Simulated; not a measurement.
Geometry optimisation of C$_{2}$H$_{4}$ClNO, SMILES `N/C(Cl)=C\O`.

```yaml
crystal:
  periodic: [false, false, false]
  atoms:
    - {symbol: N, position_ang: [0.749395, 0.957097, 0.061498]}
    - {symbol: C, position_ang: [0.311056, -0.301702, -0.399732]}
    - {symbol: Cl, position_ang: [1.243920, -1.187581, -1.613335]}
    - {symbol: C, position_ang: [-0.838854, -0.815751, 0.106574]}
    - {symbol: O, position_ang: [-1.564171, -0.154761, 1.032305]}
    - {symbol: H, position_ang: [0.810964, 1.654461, -0.693368]}
    - {symbol: H, position_ang: [1.674943, 0.912552, 0.510147]}
    - {symbol: H, position_ang: [-1.252298, -1.788492, -0.196178]}
    - {symbol: H, position_ang: [-1.046656, 0.677978, 1.174990]}
basis:
  gaussian: {orbitals: def2-TZVP}
hamiltonian: {xc: pbe0, dispersion: d4}
relax: {f_tol: 0.005, max_steps: 150}
```

```sh
$ dft run in.yaml --threads 2 --pin off --events-out ev --progress --plain --max-ram 4352MiB
```

Output, abridged:

```
Functional definition: PBE0
mean field -18190.37007170 eV, -668.4837702593 hartree, gradient 3.7e-5 eV, S^2 0.000000; 0 other end points of the search recorded, 0 dependent functions left out
relax step   1: F+E_penalty+E_count = -18190.52291804 eV  Δ(F+E_penalty+E_count) = +0.000e0 eV  max|allowed force component| = 8.057e-1 eV/Å  Δτ_max = 0.0000 Å  (30 SCF iters, accepted)
mean field -18190.41887874 eV, -668.4855638849 hartree, gradient 1.4e-5 eV, S^2 0.000000; 0 other end points of the search recorded, 0 dependent functions left out
relax step   2: F+E_penalty+E_count = -18190.57250316 eV  Δ(F+E_penalty+E_count) = -4.959e-2 eV  max|allowed force component| = 2.668e-1 eV/Å  Δτ_max = 0.0267 Å  (34 SCF iters, accepted)
mean field -18190.42646912 eV, -668.4858428264 hartree, gradient 1.4e-5 eV, S^2 0.000000; 0 other end points of the search recorded, 0 dependent functions left out
relax step   3: F+E_penalty+E_count = -18190.58037119 eV  Δ(F+E_penalty+E_count) = -7.868e-3 eV  max|allowed force component| = 4.818e-2 eV/Å  Δτ_max = 0.0224 Å  (34 SCF iters, accepted)
mean field -18190.42715431 eV, -668.4858680064 hartree, gradient 1.5e-5 eV, S^2 0.000000; 0 other end points of the search recorded, 0 dependent functions left out
relax step   4: F+E_penalty+E_count = -18190.58100741 eV  Δ(F+E_penalty+E_count) = -6.362e-4 eV  max|allowed force component| = 1.960e-2 eV/Å  Δτ_max = 0.0124 Å  (34 SCF iters, accepted)
mean field -18190.42745010 eV, -668.4858788767 hartree, gradient 1.5e-5 eV, S^2 0.000000; 0 other end points of the search recorded, 0 dependent functions left out
relax step   5: F+E_penalty+E_count = -18190.58119465 eV  Δ(F+E_penalty+E_count) = -1.872e-4 eV  max|allowed force component| = 1.523e-2 eV/Å  Δτ_max = 0.0143 Å  (34 SCF iters, accepted)
mean field -18190.42746275 eV, -668.4858793415 hartree, gradient 1.5e-5 eV, S^2 0.000000; 0 other end points of the search recorded, 0 dependent functions left out
relax step   6: F+E_penalty+E_count = -18190.58122037 eV  Δ(F+E_penalty+E_count) = -2.571e-5 eV  max|allowed force component| = 7.389e-3 eV/Å  Δτ_max = 0.0015 Å  (34 SCF iters, accepted)
mean field -18190.42746589 eV, -668.4858794570 hartree, gradient 1.5e-5 eV, S^2 0.000000; 0 other end points of the search recorded, 0 dependent functions left out
relax step   7: F+E_penalty+E_count = -18190.58122387 eV  Δ(F+E_penalty+E_count) = -3.499e-6 eV  max|allowed force component| = 1.162e-3 eV/Å  Δτ_max = 0.0007 Å  (34 SCF iters, accepted)
mean field -18190.42746589 eV, -668.4858794570 hartree, gradient 1.5e-5 eV, S^2 0.000000; 1 other end points of the search recorded, 0 dependent functions left out
Total energy: -18190.58125028 eV, -668.4915309289 hartree
Atom 0 at     0.766369     0.954843     0.047476 Å, force    -0.000358    -0.000462    -0.000357 eV/Å
Atom 1 at     0.306588    -0.294220    -0.392369 Å, force     0.000524     0.000071    -0.000148 eV/Å
Atom 2 at     1.217001    -1.179259    -1.589225 Å, force    -0.000030     0.000113     0.000201 eV/Å
Atom 3 at    -0.821269    -0.802992     0.101934 Å, force     0.000688     0.001152     0.000403 eV/Å
Atom 4 at    -1.560720    -0.165881     1.023621 Å, force    -0.001162    -0.000676     0.000500 eV/Å
Atom 5 at     0.820025     1.635077    -0.701633 Å, force     0.000135    -0.000047     0.000110 eV/Å
Atom 6 at     1.675063     0.899910     0.492477 Å, force    -0.000222    -0.000177    -0.000235 eV/Å
Atom 7 at    -1.219363    -1.761131    -0.202874 Å, force    -0.000033    -0.000130    -0.000266 eV/Å
Atom 8 at    -1.095396     0.667453     1.203495 Å, force     0.000459     0.000157    -0.000207 eV/Å
Dipole moment:     0.205769     0.347961     0.066909 e Å
```

It took 40 s on 2 threads of an Arm Neoverse V1 on a shared host, with 0.42 GiB of host memory at the peak.
